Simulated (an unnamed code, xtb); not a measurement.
## Relative energy of two isomers of C4HO

Structure X is `O=C=C1[C]=C1`, a doublet and structure Y is `[C]#CC=C=O`, a doublet. Both are isolated molecules in the gas phase, relaxed with r2SCAN-D4/def2-SVP.

X (Å):

```xyz
6

C    -2.0604   -1.5954   -1.3063
C    -1.0392   -2.3251   -0.7877
C    -1.0522   -0.9966   -0.3494
C    -0.5916    0.0230    0.3393
O    -0.1723    0.9266    0.9580
H    -0.4659   -3.2439   -0.6683
```

Y (Å):

```xyz
6

C    -0.4313   -1.2966   -0.1094
C    -0.8649   -0.2802    0.7275
C    -0.4357    0.9682    0.4168
C    -0.1957   -2.1865   -1.0080
O    -0.0453    2.0105    0.1206
H    -1.5185   -0.4054    1.6031
```

Q: Estimate which is lower in electronic energy at CCSD(T)/def2-SVP + ΔMP2/def2-TZVPP, and by roughly how much.

A: Too close to call at this level: CCSD(T)/def2-SVP + ΔMP2/def2-TZVPP gives E(Y) − E(X) = −0.15 kcal/mol.

Level by level:

```
                             level            geometry  E(Y) − E(X) (kcal/mol)  departure from the last row (kcal/mol)  job, with rough time for the two
                          GFN2-xTB            GFN2-xTB                     +3.84                                   +3.99                      optimisation
                         HF/STO-3G            GFN2-xTB                    −11.62                                  −11.47               single point, 1.1 s
      r2SCAN-D4/def2-SVP//GFN2-xTB            GFN2-xTB                    +10.64                                  +10.79               single point, 7.8 s
                r2SCAN-D4/def2-SVP  r2SCAN-D4/def2-SVP                     +6.68                                   +6.83             optimisation, 2.6 min
                       HF/def2-SVP  r2SCAN-D4/def2-SVP                     −5.48                                   −5.33           part of the CCSD(T) run
                      MP2/def2-SVP  r2SCAN-D4/def2-SVP                     +4.59                                   +4.74           part of the CCSD(T) run
                  CCSD(T)/def2-SVP  r2SCAN-D4/def2-SVP                     +0.98                                   +1.13                      single point
CCSD(T)/def2-SVP + ΔMP2/def2-TZVPP  r2SCAN-D4/def2-SVP                     −0.15                                                        single point, 71 s
```

As drawn, Y has 1 C≡C in place of 1 C=C, 1 C–C. Structure X has a 3-membered ring, Y no ring.

The largest departure from CCSD(T)/def2-SVP + ΔMP2/def2-TZVPP is that of HF/STO-3G, 11.47 kcal/mol. The last row adds to CCSD(T) the change of the MP2 difference between the two basis sets, here −1.13 kcal/mol.

With harmonic frequencies from r2SCAN-D4/def2-SVP (ideal gas, rigid rotor, one conformer each, 298.15 K, 1 atm): the zero-point term adds −0.02 kcal/mol; ΔH is 0.00 and ΔG −0.62 kcal/mol.

Open shells are spin-unrestricted, with notable spin contamination under HF/STO-3G. The correlated steps freeze 5 core orbitals. Codes used: unnamed code, xtb 6.7.1; the last row on 1 thread of Arm Neoverse V1 on a shared host.

Wall-clock times with 6 atoms in the input: unnamed code (12 runs), 0.32 s to 1.9 min each. They ran on one thread of Arm Neoverse V1. The times give a sense of scale. The machines were shared with other jobs. The unnamed code was a development build.
